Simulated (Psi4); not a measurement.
# MgHCl (SMILES [MgH][Cl]): MP2/def2-TZVP (density fitting with def2-universal-jkfit, density fitting for correlation, sweep point 3)

Aim: the vertical singlet–triplet gap of MgHCl at MP2/def2-TZVP (density fitting with def2-universal-jkfit, density fitting for correlation, sweep point 3), from 2 runs. 

Program for the calculation: Psi4 1.11.

2 further runs of the same task are left out: 2 set aside as unsound or not needed.

## Step 1: The molecule

MgHCl has 3 atoms, charge 0, and is taken as a singlet. SMILES: `[MgH][Cl]`. The coordinates come from a PBE0-D4/def2-TZVP relaxation.

Bond lengths: Mg1–Cl2 2.187 Å, Mg1–H3 1.686 Å. Angles: Cl2–Mg1–H3 179.9°.

## Step 2: A single-point energy at MP2/def2-TZVP (density fitting with def2-universal-jkfit, density fitting for correlation, sweep point 3)

Contents of job.inp:

```
memory 1600 MB

molecule molecule1 {
  0 1
  Mg    -0.28345892    -0.00377945    -0.15609138
  Cl     3.33820120    -0.50172229     1.77161824
  H     -3.07552927     0.38304749    -1.64066022
  units au
  symmetry c1
}

set puream true
set scf_type df
set num_frozen_docc 6
set df_basis_scf def2-universal-jkfit

energy_value, wavefunction = energy('mp2/def2-TZVP', return_wfn=True)
```

On the command line:

```
$ psi4 job.inp job.out -n 1
```

job.out:

```text
[...]
  Running in c1 symmetry.
[...]
  Nuclear repulsion =   55.450201820996341
[...]
  Multiplicity = 1
[...]
  Nalpha       = 15
  Nbeta        = 15
[...]
    Number of basis functions: 75
[...]
   @DF-RHF iter   1:  -659.73754507991373   -6.10559e-01   3.62548e-03 ADIIS/DIIS
[...]
   @DF-RHF iter  10:  -659.76770192794402   -5.22959e-12   3.01026e-09 DIIS
[...]
    Orbital Energies [Eh]
    ---------------------
    Doubly Occupied:
       1A   -104.787002     2A    -49.062867     3A    -10.516248
       4A     -7.982719     5A     -7.982225     6A     -7.982225
       7A     -3.805244     8A     -2.325049     9A     -2.325049
      10A     -2.323919    11A     -1.037006    12A     -0.485223
      13A     -0.438920    14A     -0.438920    15A     -0.412153
[...]
  @DF-RHF Final Energy:  -659.76770192794402
   => Energetics <=
    Nuclear Repulsion Energy =             55.4502018209963410
    One-Electron Energy =               -1026.6262687804533016
    Two-Electron Energy =                 311.4083650315129148
    Total Energy =                       -659.7677019279440174
[...]
 Multipole Moments:
 ------------------------------------------------------------------------------------
     Multipole            Electronic (a.u.)      Nuclear  (a.u.)        Total (a.u.)
 ------------------------------------------------------------------------------------
 L = 1.  Multiply by 2.5417464519 to convert [e a0] to [Debye]
 Dipole X            :          2.9779887           -3.5954099           -0.6174213
 Dipole Y            :         -0.4014523            0.4821643            0.0807120
 Dipole Z            :          0.0000000           -0.0000000            0.0000000
 Magnitude           :                                                    0.6226744
[...]
```

Run time: 2.2 s. Hardware: 1 thread of Intel Xeon 6975P-C (Granite Rapids), shared host; peak memory 0.21 GiB.

## Step 3: The triplet

Contents of calc.in:

```
memory 1600 MB

molecule {
  0 3
  Mg    -0.28345892    -0.00377945    -0.15609138
  Cl     3.33820120    -0.50172229     1.77161824
  H     -3.07552927     0.38304749    -1.64066022
  units au
  symmetry c1
}

set basis def2-TZVP
set reference uhf
set puream true
set scf_type df
set num_frozen_docc 6
set df_basis_scf def2-universal-jkfit
set maxiter 150

E = energy("mp2")
print_variables()
```

On the command line:

```
$ psi4 -n 1 calc.in calc.out
```

calc.out:

```text
[...]
  Running in c1 symmetry.
[...]
  Nuclear repulsion =   55.450201820996341
[...]
  Multiplicity = 3
[...]
  Nalpha       = 16
  Nbeta        = 14
[...]
    Number of basis functions: 75
[...]
   @DF-UHF iter   1:  -659.51617006295601   -3.89184e-01   4.30761e-03 ADIIS/DIIS
[...]
   @DF-UHF iter  16:  -659.58920014277646   -5.95719e-11   9.94616e-09 DIIS
[...]
   @S^2 Observed:                2.002933067E+00
[...]
    Orbital Energies [Eh]
    ---------------------
    Alpha Occupied:
       1A   -104.751882     2A    -49.090415     3A    -10.481956
       4A     -7.950018     5A     -7.947016     6A     -7.947016
       7A     -3.832932     8A     -2.354054     9A     -2.345643
      10A     -2.345642    11A     -1.008881    12A     -0.707354
      13A     -0.460987    14A     -0.405022    15A     -0.405021
      16A     -0.198008
    Alpha Virtual:
      17A      0.010253    18A      0.010254    19A      0.093106
      20A      0.168532    21A      0.168532    22A      0.176785
      23A      0.201318    24A      0.201318    25A      0.300679
[...]
  @DF-UHF Final Energy:  -659.58920014277646
   => Energetics <=
    Nuclear Repulsion Energy =             55.4502018209963410
    One-Electron Energy =               -1026.5959251322260570
    Two-Electron Energy =                 311.5565231684532819
    Total Energy =                       -659.5892001427764626
  UHF NO Occupations:
  HONO-2 :   14  A 1.9994847
  HONO-1 :   15  A 1.0000000
[...]
 Multipole Moments:
 ------------------------------------------------------------------------------------
     Multipole            Electronic (a.u.)      Nuclear  (a.u.)        Total (a.u.)
 ------------------------------------------------------------------------------------
 L = 1.  Multiply by 2.5417464519 to convert [e a0] to [Debye]
 Dipole X            :          0.9688763           -3.5954099           -2.6265336
 Dipole Y            :         -0.1065965            0.4821643            0.3755678
 Dipole Z            :          0.0000000           -0.0000000            0.0000000
 Magnitude           :                                                    2.6532490
[...]
```

It took 2.2 s on 1 thread of Intel Xeon 6975P-C (Granite Rapids), shared host; peak memory 0.21 GiB.

## Step 4: Outcome

Level: MP2/def2-TZVP (density fitting with def2-universal-jkfit, density fitting for correlation, sweep point 3), 6 core orbitals frozen.

```
                                                           quantity          value
                                              singlet: total energy  -660.15281 Eh
                       singlet: HOMO energy (Hartree–Fock orbitals)      -11.22 eV
                       singlet: LUMO energy (Hartree–Fock orbitals)        1.25 eV
                     singlet: HOMO–LUMO gap (Hartree–Fock orbitals)       12.47 eV
               singlet: correlation energy (6 core orbitals frozen)     -385.1 mEh
                                              triplet: total energy  -659.95955 Eh
triplet: HOMO energy (Hartree–Fock orbitals) (highest over α and β)       -5.39 eV
 triplet: LUMO energy (Hartree–Fock orbitals) (lowest over α and β)       -2.58 eV
               triplet: correlation energy (6 core orbitals frozen)     -370.3 mEh
                         triplet: ⟨S²⟩ of the reference determinant          2.003
                   vertical energy of the triplet above the singlet       5.259 eV
```

**Reading.** At this shape the triplet lies 5.26 eV (121 kcal/mol) above the singlet.
